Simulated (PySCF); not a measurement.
# doublet CH4O+ at 6 levels

We compute a comparison of 6 runs (U-revPBE/def2-TZVP, U-wB97X/def2-TZVP, UCAM-B3LYP/def2-TZVP, UM06-2X/def2-TZVP, UPBE/def2-TZVP, USVWN5/def2-TZVP) of doublet CH4O+. Input form: a Python script.

Program for the calculation: PySCF 2.14.0.

3 further runs of the same task are left out: 3 set aside as unsound or not needed.

## Step 1: The structure to begin with

CH4O+: 6 atoms, total charge +1, spin state doublet. SMILES of the parent species: `CO`. The shape is that of a PBE0-D4/def2-TZVP optimisation. That shape belongs to the parent species and isn't relaxed for this state.

Bond lengths: C1–O2 1.409 Å, C1–H3 1.090 Å, C1–H4 1.097 Å, C1–H5 1.097 Å, O2–H6 0.959 Å. Angles: C1–O2–H6 108.5°, O2–C1–H3 107.0°, O2–C1–H4 112.4°, O2–C1–H5 112.4°, H3–C1–H4 108.1°, H3–C1–H5 108.1°, H4–C1–H5 108.6°.

## Step 2: The energy at U-revPBE/def2-TZVP (run 1)

File input.py:

```python
from pyscf import gto, dft

mol = gto.M(
    atom=[
    ('C', (-0.088400, -0.207400, -0.275700)),
    ('O', (-0.165000, 0.316500, 1.030100)),
    ('H', (-0.864700, -0.968400, -0.360900)),
    ('H', (0.878800, -0.683600, -0.479200)),
    ('H', (-0.272700, 0.554400, -1.043400)),
    ('H', (0.512100, 0.988500, 1.129100)),
],
    verbose=4,
    basis='def2-tzvp',
    spin=1,
    max_memory=1860,
    charge=1,
)

mf = dft.UKS(mol)
mf.xc = 'revpbe'
mf.conv_tol = 1e-10
mf.grids.level = 5
mf.kernel()
if not mf.converged:
    mf = mf.newton().run(mf.mo_coeff, mf.mo_occ)

e_final = mf.e_tot
print(f'total energy: {e_final:.8f} hartree')
```

Started as:

```bash
$ OMP_NUM_THREADS=1 python input.py
```

Output:

```text
PySCF version 2.14.0

[... 57 lines left out ...]
WARN: HOMO -0.347531269625446 >= LUMO -0.347531269625449
[... 46 lines left out ...]
converged SCF energy = -115.344116712935  <S^2> = 0.75258172  2S+1 = 2.0025801
total energy: -115.34411671 hartree
```

It took 18 s on 1 thread of Arm Neoverse V1, shared host; peak memory 0.42 GiB.

## Step 3: The energy at U-wB97X/def2-TZVP (run 2)

File run.py:

```python
from pyscf import gto, dft

molecule = gto.M(
    atom='''
C     -0.167052    -0.391929    -0.520997
O     -0.311805     0.598098     1.946607
H     -1.634046    -1.830011    -0.682002
H      1.660691    -1.291817    -0.905557
H     -0.515328     1.047664    -1.971740
H      0.967729     1.867994     2.133690
''',
    max_memory=1860,
    verbose=3,
    unit='bohr',
    basis='def2-tzvp',
    spin=1,
    charge=1,
)

mf = dft.UKS(molecule, xc='wb97x')
mf.grids.level = 5
mf.conv_tol = 1e-10
mf.kernel()
if not mf.converged:
    mf = mf.newton().run(mf.mo_coeff, mf.mo_occ)

energy = mf.e_tot
print(f'total energy: {energy:.8f} hartree')
```

Started as:

```bash
$ OMP_NUM_THREADS=1 python run.py
```

Output:

```text
converged SCF energy = -115.337584384945  <S^2> = 0.75486895  2S+1 = 2.004863
total energy: -115.33758438 hartree
```

Wall time 26 s (1 thread of Arm Neoverse V1, shared host); peak memory 0.42 GiB.

Runs 3 to 5 aren't shown in full; the table further down has their settings and results.

## Step 4: A single-point energy at USVWN5/def2-TZVP (run 6)

File geometry.xyz:

```xyz
6

C     -0.088400    -0.207400    -0.275700
O     -0.165000     0.316500     1.030100
H     -0.864700    -0.968400    -0.360900
H      0.878800    -0.683600    -0.479200
H     -0.272700     0.554400    -1.043400
H      0.512100     0.988500     1.129100
```

File input.py:

```python
from pyscf import gto, dft

molecule = gto.M(
    atom='geometry.xyz',
    charge=1,
    max_memory=1860,
    basis='def2-tzvp',
    verbose=3,
    spin=1,
)

calc0 = dft.UKS(molecule)
calc0.xc = 'svwn'
calc0.conv_tol = 1e-10
calc0.grids.level = 5
calc0.kernel()
if not calc0.converged:
    calc0 = calc0.newton().run(calc0.mo_coeff, calc0.mo_occ)

energy = calc0.e_tot
print(f'total energy: {energy:.8f} hartree')
```

Started as:

```bash
$ OMP_NUM_THREADS=1 python input.py
```

Output:

```text
converged SCF energy = -114.438764116072  <S^2> = 0.75172947  2S+1 = 2.0017287
total energy: -114.43876412 hartree
```

Wall time 13 s (1 thread of Arm Neoverse V1, shared host); peak memory 0.29 GiB.

## Step 5: The series

| run | level | energy (Eh) | HOMO energy (eV) | LUMO energy (eV) | ⟨S²⟩ | wall time |
| --- | --- | --- | --- | --- | --- | --- |
| 1 | U-revPBE/def2-TZVP | -115.344117 | -16.56 | -15.02 | 0.753 | 18 s |
| 2 | U-wB97X/def2-TZVP | -115.337584 | -20.73 | -11.37 | 0.755 | 26 s |
| 3 | UCAM-B3LYP/def2-TZVP | -115.319565 | -19.70 | -12.51 | 0.755 | 27 s |
| 4 | UM06-2X/def2-TZVP | -115.308811 | -19.64 | -12.59 | 0.755 | 50 s |
| 5 | UPBE/def2-TZVP | -115.237932 | -16.57 | -15.09 | 0.752 | 18 s |
| 6 | USVWN5/def2-TZVP | -114.438764 | -16.52 | -15.37 | 0.752 | 13 s |

## Step 6: Outcome

| quantity | value |
| --- | --- |
| run 6: total energy | -114.43876 Eh |
| run 6: HOMO energy (highest over α and β) | -16.52 eV |
| run 6: LUMO energy (lowest over α and β) | -15.37 eV |
| run 6: ⟨S²⟩ | 0.752 |

**Reading.** Totals of different functionals can't be ranked against each other. All runs together took 2.5 min, the longest 50 s.
